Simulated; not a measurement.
Strength of the N–N bond: C2H8N2 → 2 CH4N

Species: C2H8N2 (1,2-dimethylhydrazine) `CNNC`, singlet; CH4N (methyl amino radical) `C[NH]`, doublet. 

Shapes, held fixed at every level: PBE0-D4/def2-TZVP. Flexible molecules stand in one conformer, not always the lowest. Programs: an electronic-structure code. The zero-point and thermal change to 298 K, harmonic and unscaled (PBE0-D4/def2-TZVP), is -25.2 kJ/mol.

```json
{"level": "PBE-D4/def2-TZVPP", "kind": "GGA", "ΔH(298 K) (kJ/mol)": "+252.2", "less CCSD(T)/CBS estimate": "-5.5", "core time (sum over the molecules)": "7 s"}
{"level": "r2SCAN-D4/def2-TZVPP", "kind": "meta-GGA", "ΔH(298 K) (kJ/mol)": "+217.9", "less CCSD(T)/CBS estimate": "-39.8", "core time (sum over the molecules)": "11 s"}
{"level": "BHLYP-D4/def2-TZVPP", "kind": "global hybrid", "ΔH(298 K) (kJ/mol)": "+211.3", "less CCSD(T)/CBS estimate": "-46.4", "core time (sum over the molecules)": "7 s"}
{"level": "wB97M-V/def2-TZVPP", "kind": "range-separated hybrid", "ΔH(298 K) (kJ/mol)": "+254.0", "less CCSD(T)/CBS estimate": "-3.7", "core time (sum over the molecules)": "23 s"}
{"level": "MP2/def2-TZVPP", "kind": "perturbation theory", "ΔH(298 K) (kJ/mol)": "+282.1", "less CCSD(T)/CBS estimate": "+24.4", "core time (sum over the molecules)": "–"}
{"level": "CCSD/def2-TZVPP", "kind": "coupled cluster or CI", "ΔH(298 K) (kJ/mol)": "+228.8", "less CCSD(T)/CBS estimate": "-28.9", "core time (sum over the molecules)": "–"}
{"level": "CCSD(T)/CBS estimate", "kind": "coupled cluster or CI", "ΔH(298 K) (kJ/mol)": "+257.7", "less CCSD(T)/CBS estimate": "0.0", "core time (sum over the molecules)": "3 min"}
```

The highest level, CCSD(T)/CBS estimate, gives ΔH(298 K) = +257.7 kJ/mol; the levels span +211.3 to +282.1. The column of differences is taken from that level and isn't an error. No measured value is set beside it here. Open shells run unrestricted unless RO is named. The CBS estimate extrapolates MP2 from def2-TZVPP and def2-QZVPP and adds CCSD(T) − MP2 in the triple-zeta set, cores frozen. Core time is wall time times threads, on shared x86 and Arm servers, and rough.

Wall time of the runs with 6 to 12 atoms in the input, where recorded: BHLYP-D4/def2-TZVPP single point (2 runs), 1.1 to 1.3 s each; PBE-D4/def2-TZVPP single point (2 runs), 1.1 to 1.3 s each; r2SCAN-D4/def2-TZVPP single point (2 runs), 1.6 to 2.4 s each; wB97M-V/def2-TZVPP single point (2 runs), 3.5 to 4.7 s each; CCSD(T)/def2-TZVPP single point (2 runs), 14 to 25 s each; PBE0-D4/def2-TZVP vibrational analysis (2 runs), 26 to 50 s each. They ran on 2 to 4 threads of Intel Xeon 6975P-C (where recorded). The times give a sense of scale, and aren't a controlled comparison. Some hosts were shared, and the program was a development build.
